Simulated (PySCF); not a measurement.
Input of a run (PBE0-D3(BJ)/def2-SVP geometry optimisation, gas phase (PySCF 2.14.0)), started from MMFF94s:
```
{"job": {"xc": "PBE0", "basis": "def2-SVP", "d3": "d3bj", "grid": 1, "kind": "geom"}, "charge": 0, "multiplicity": 1}
C      2.334551     0.429027     0.405668
C      1.076655     0.197859     0.187086
C     -0.188104    -0.034569    -0.032688
C     -1.065602     0.932430    -0.775509
C     -0.868675    -1.287898     0.439395
H      2.652845     0.947849     1.302239
H      3.086656     0.106915    -0.304900
H     -0.511101     1.822608    -1.091620
H     -1.894021     1.261010    -0.139640
H     -1.480567     0.459503    -1.671454
H     -1.689761    -1.042122     1.120560
H     -0.176592    -1.948990     0.972115
H     -1.276284    -1.843622    -0.411251
```

Output (energies in Eh, forces in Eh/bohr):
```
step   0  E = -194.91216924  max force = 0.012591
step   1  E = -194.91309852  max force = 0.002398
step   2  E = -194.91313030  max force = 0.000322
step   3  E = -194.91313143  max force = 0.000298
optimisation converged
```

Summarise the run.

The energy falls by 2.5 kJ/mol over 4 energy and gradient evaluations, the largest force component goes from 0.0126 to 3.0e-04 Eh/bohr, and the atoms move by 0.018 Å rms after alignment. Among the bonds, C1=C2, C1–H6 and C1–H7 change most and about equally (+0.011 to +0.012 Å). Bonds longer at the end by more than 0.005 Å: 8 of 12; shorter: 0. The energy never rose by more than 1e-6 Eh on the way. The first step brought 97 % of the lowering.

What are the final bond lengths?

C1=C2 1.309 Å, C2=C3 1.314 Å, C3–C4 1.505 Å, C3–C5 1.504 Å, C1–H6 1.096 Å, C1–H7 1.096 Å, C4–H8 1.098 Å, C4–H9 1.103 Å, C4–H10 1.103 Å, C5–H11 1.103 Å, C5–H12 1.098 Å, C5–H13 1.103 Å. Numbering counts from 1 in the input's order; the species is `C=C=C(C)C`.

The run used 110 basis functions and 26 SCF cycles in all.

No PBE0-D3(BJ)/def2-SVP frequencies stand behind this structure, so it isn't proved a minimum.

Cost: the PBE0-D3(BJ)/def2-SVP geometry optimisation behind this (13 atoms in its input) took 16 s on one thread (processor not recorded).
